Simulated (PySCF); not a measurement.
Match the calculated data to a structure.

All candidates are C3H8N (doublet state).

| technique | computed result |
| --- | --- |
| EPR couplings | largest isotropic hyperfine couplings (means over sets of like nuclei): 1H +152.8 (×2), 1H -60.7, 13C -34.1, 14N +30.7, 13C -2.1 MHz [unrestricted B3LYP/IGLO-III on C N, pcH-1 on H] |
| EPR g | 2.00436 [unrestricted B3LYP/IGLO-III on C N, pcH-1 on H, mean-field spin–orbit] |
| Rotational structure | rotational constants A, B, C: 26.393, 3.894, 3.621 GHz [PBE0-D3(BJ)/def2-SVP] |
| Dipole | 1.97 D [PBE0-D3(BJ)/def2-SVP] |

Electronic properties: PySCF, gas phase, density fitting. Levels stand in brackets. Isolated species at its PBE0-D3(BJ)/def2-SVP geometry (one conformer only). Couplings of like nuclei are plain means over topologically equivalent atoms, as if these changed places fast (by rotation of a methyl-like group, say); in this geometry the members of some sets differ.

Question: Which candidate is it?
A. `C[CH]CN` [doublet state]
B. `CCC[NH]` [doublet state]
C. `[CH2]CCN` [doublet state]
D. `CC[CH]N` [doublet state]

Answer: B. It is `CCC[NH]` [doublet state]. Numbering: `[CH3:1][CH2:2][CH2:3][NH:4]`. By its constants the optimised geometry is an asymmetric top. The largest Mulliken spin population (1.00) sits on a nitrogen bonded to C and H [N4]. The couplings belong to: 1H +152.8 MHz, hydrogen on C3; 1H -60.7 MHz, hydrogen on N4; 13C -34.1 MHz, carbon bonded to C, N and 2 H [C3]; 14N +30.7 MHz, nitrogen bonded to C and H [N4]; 13C -2.1 MHz, carbon bonded to 2 C and 2 H [C2].

The others, at the same levels:
- `CC[CH]N` [doublet state] fails: its computed isotropic g value is 2.00270 (against 2.00436), rotational constant A is 16.291 GHz (against 26.393 GHz) and smallest rotational constant is 4.253 GHz (against 3.621 GHz).
- `[CH2]CCN` [doublet state] fails: its computed isotropic g value is 2.00262 (against 2.00436), rotational constant A is 14.775 GHz (against 26.393 GHz) and smallest rotational constant is 4.417 GHz (against 3.621 GHz).
- `C[CH]CN` [doublet state] fails: its computed isotropic g value is 2.00262 (against 2.00436), rotational constant A is 28.697 GHz (against 26.393 GHz) and dipole moment is 1.26 D (against 1.97 D).

Each candidate is one conformer, not necessarily the lowest. Dipoles, sizes and rotational constants follow the conformer. The torsions of the flexible species, by atom-mapped SMILES:
- `[CH3:1][CH2:2][CH2:3][NH:4]`: C1–C2–C3–N4 180°, H–N4–C3–C2 3°
- `[CH3:1][CH2:2][CH:3][NH2:4]`: C1–C2–C3–N4 69°, H–N4–C3–C2 46°, H–N4–C3–C2 175°
- `[CH2:1][CH2:2][CH2:3][NH2:4]`: C1–C2–C3–N4 58°, H–N4–C3–C2 -174°, H–N4–C3–C2 68°
- `[CH3:1][CH:2][CH2:3][NH2:4]`: C1–C2–C3–N4 -166°, H–N4–C3–C2 65°, H–N4–C3–C2 -177°

Timing: 8 timed runs behind this (inputs of 12 atoms) took 14 to 72 s of wall time each (median 21 s), on one thread (processor not recorded).
